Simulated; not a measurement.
Program: an electronic-structure code.

input.yaml

```yaml
crystal:
  periodic: [false, false, false]
  atoms:
    - { symbol: O, position_ang: [0.423596, -1.873272, 1.100148] }
    - { symbol: C, position_ang: [0.112139, -0.766094, 0.636279] }
    - { symbol: C, position_ang: [-0.314638, 0.423036, 0.388886] }
    - { symbol: O, position_ang: [-0.32735, 1.332963, -0.686586] }
    - { symbol: H, position_ang: [0.106253, 0.883367, -1.438718] }
total_charge: -1
basis:
  gaussian: { orbitals: def2-SVP }
hamiltonian:
  xc: pbe
  dispersion: d4
neb:
  order_check: false
  images: 5
  f_tol: 0.05
  max_iterations: 8
  initial_path: idpp
  final_atoms:
    - { symbol: O, position: [0.24813248, -1.78438162, 1.51939688] }
    - { symbol: C, position: [0.12132851, -0.85163795, 0.71678595] }
    - { symbol: C, position: [0.11668755, -0.06123049, -0.30443108] }
    - { symbol: O, position: [-0.35042227, 1.26820908, -0.50023643] }
    - { symbol: H, position: [-0.13572627, 1.42904097, -1.43150632] }
```

Launched with:

```bash
$ dft run input.yaml --threads 1 --pin off --max-ram 2048MiB --backend cpu --events-out ev --progress --plain --runs-dir out
```

Q: What happens when this is run?

A: The program refused the input.

```
Error: 5 input errors — fix all and re-run
  1. invalid value for `neb.final_atoms`: atom 0 takes position alone, and under basis.gaussian position_ang alone
  2. invalid value for `neb.final_atoms`: atom 1 takes position alone, and under basis.gaussian position_ang alone
  3. invalid value for `neb.final_atoms`: atom 2 takes position alone, and under basis.gaussian position_ang alone
  4. invalid value for `neb.final_atoms`: atom 3 takes position alone, and under basis.gaussian position_ang alone
  5. invalid value for `neb.final_atoms`: atom 4 takes position alone, and under basis.gaussian position_ang alone
```

Run time: the PBE-D4/def2-SVP path search behind this (5 atoms in its input) lasted 0.02 s of wall time on one thread of Arm Neoverse V2. The host was shared with other jobs. The program was a development build.
